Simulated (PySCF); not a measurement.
# CH7NSi (SMILES CN[SiH3]) at CASSCF(10,10)/cc-pVDZ

What is the vertical ionisation energy of CH7NSi at CASSCF(10,10)/cc-pVDZ? The job is set up through a Python script.

The results are computed with PySCF 2.14.0.

2 further runs of the same task are left out: 2 set aside as unsound or not needed.

**1. The structure to begin with**

CH7NSi has 10 atoms, charge 0, and is taken as a singlet. As SMILES, `CN[SiH3]`. The coordinates come from a PBE0-D4/def2-TZVP relaxation.

Bond lengths: C1–N2 1.447 Å, N2–Si3 1.716 Å, C1–H4 1.094 Å, C1–H5 1.093 Å, C1–H6 1.098 Å, N2–H7 1.007 Å, Si3–H8 1.488 Å, Si3–H9 1.496 Å, Si3–H10 1.486 Å. Some angles: C1–N2–Si3 123.0°, C1–N2–H7 113.6°, Si3–N2–H7 117.6°, N2–C1–H4 110.9°, N2–C1–H5 109.5°, N2–C1–H6 113.8°, N2–Si3–H8 108.6°, N2–Si3–H9 115.3°, N2–Si3–H10 107.4°, H4–C1–H5 107.0°.

**2. The energy at CASSCF(10,10)/cc-pVDZ**

start.xyz

```xyz
10

C     -1.074200     0.550900    -0.686800
N      0.329000     0.241400    -0.516000
Si     0.929400    -0.683100     0.798800
H     -1.308100     0.733100    -1.739500
H     -1.677600    -0.304000    -0.369400
H     -1.409300     1.422100    -0.108200
H      0.946000     0.922900    -0.927500
H      0.210800    -1.985700     0.830700
H      0.753100    -0.063800     2.149000
H      2.383900    -0.885000     0.571800
```

input.py

```python
import numpy
from pyscf import gto, scf, mp, mcscf

molecule = gto.Mole()
molecule.atom = 'start.xyz'
molecule.basis = 'cc-pvdz'
molecule.max_memory = 1860
molecule.charge = 0
molecule.verbose = 3
molecule.build()

mf = scf.RHF(molecule)
mf.conv_tol = 1e-10
mf.kernel()
if not mf.converged:
    mf = mf.newton().run(mf.mo_coeff, mf.mo_occ)

pt = mp.MP2(scf.addons.convert_to_uhf(mf)).run()
noons, natorbs = mcscf.addons.make_natural_orbitals(pt)
print('natural occupations', numpy.round(noons[:40], 4))
cas = mcscf.CASSCF(mf, 10, 10)
cas.fix_spin_(ss=0.0)
cas.natorb = True
cas.kernel(natorbs)
energy = cas.e_tot
print(f'total energy: {energy:.8f} hartree')
```

Command:

```sh
$ OMP_NUM_THREADS=1 python input.py
```

Output:

```text
converged SCF energy = -385.330417150966
E(UMP2) = -385.76696753942  E_corr = -0.436550388453954
E(SCS-UMP2) = -385.773177706562  E_corr = -0.442760555595555
natural occupations [2.     1.9999 1.9998 1.9998 1.9996 1.9996 1.9995 1.9848 1.9802 1.9767
 1.9743 1.9737 1.9695 1.969  1.963  1.9608 1.9564 0.0256 0.0252 0.0226
 0.0187 0.017  0.0165 0.0136 0.0131 0.0119 0.01   0.0093 0.0087 0.0078
 0.0076 0.0071 0.0069 0.0065 0.006  0.0059 0.0046 0.0044 0.0035 0.0033]
CASSCF energy = -385.455506621702
CASCI E = -385.455506621702  E(CI) = -26.4959068001821  S^2 = 0.0000000
total energy: -385.45550662 hartree
```

It took 65 s on 1 thread of Arm Neoverse V1, shared host; peak memory 0.26 GiB.

**3. The doublet cation, same level**

calc.py

```python
import numpy
from pyscf import gto, scf, mp, mcscf

molecule = gto.M(
    atom='''
C     -2.029944     1.041050    -1.297864
N      0.621720     0.456180    -0.975099
Si     1.756311    -1.290872     1.509513
H     -2.471951     1.385358    -3.287179
H     -3.170205    -0.574477    -0.698065
H     -2.663191     2.687380    -0.204468
H      1.787681     1.744028    -1.752721
H      0.398354    -3.752429     1.569795
H      1.423153    -0.120565     4.061021
H      4.504918    -1.672408     1.080545
''',
    charge=1,
    max_memory=1860,
    verbose=3,
    spin=1,
    unit='bohr',
    basis='cc-pvdz',
)

myscf = scf.ROHF(molecule)
myscf.conv_tol = 1e-10
myscf.kernel()
if not myscf.converged:
    myscf = myscf.newton().run(myscf.mo_coeff, myscf.mo_occ)

pt = mp.MP2(scf.addons.convert_to_uhf(myscf)).run()
noons, natorbs = mcscf.addons.make_natural_orbitals(pt)
print('natural occupations', numpy.round(noons[:40], 4))
cas = mcscf.CASSCF(myscf, 10, 9)
cas.fix_spin_(ss=0.75)
cas.natorb = True
cas.kernel(natorbs)
e_tot = cas.e_tot
print('E = %.10f Eh' % e_tot)
```

Command:

```sh
$ OMP_NUM_THREADS=1 python calc.py
```

Output:

```text
converged SCF energy = -385.036474586298
E(UMP2) = -385.43054932328  E_corr = -0.394074736982181
E(SCS-UMP2) = -385.438772242507  E_corr = -0.402297656208838
natural occupations [2.     1.9999 1.9998 1.9998 1.9996 1.9996 1.9995 1.985  1.9806 1.9768
 1.973  1.9719 1.9702 1.9682 1.9671 1.9609 0.9954 0.0237 0.0197 0.0158
 0.0156 0.0153 0.0132 0.0129 0.0119 0.011  0.0087 0.0084 0.0079 0.007
 0.0068 0.0065 0.0058 0.0057 0.005  0.005  0.0043 0.0039 0.0032 0.003 ]
CASSCF energy = -385.130300435580
CASCI E = -385.130300435580  E(CI) = -23.4865617577463  S^2 = 0.7500000
E = -385.1303004356 Eh
```

Run time: 95 s. Hardware: 1 thread of Arm Neoverse V1, shared host; peak memory 0.25 GiB.

**4. Outcome**

Level: CASSCF(10,10)/cc-pVDZ.

| quantity | value |
| --- | --- |
| singlet CH7NSi: total energy | -385.45551 Eh |
| singlet CH7NSi: dipole moment (Hartree–Fock density) | 1.25 D |
| singlet CH7NSi: HOMO energy (Hartree–Fock orbitals) | -10.03 eV |
| singlet CH7NSi: LUMO energy (Hartree–Fock orbitals) | 4.28 eV |
| singlet CH7NSi: HOMO–LUMO gap (Hartree–Fock orbitals) | 14.31 eV |
| doublet cation: total energy | -385.13030 Eh |
| vertical ionisation energy (to the doublet cation) | 8.849 eV |

What this shows: The vertical ionisation energy comes to 8.85 eV (854 kJ/mol).
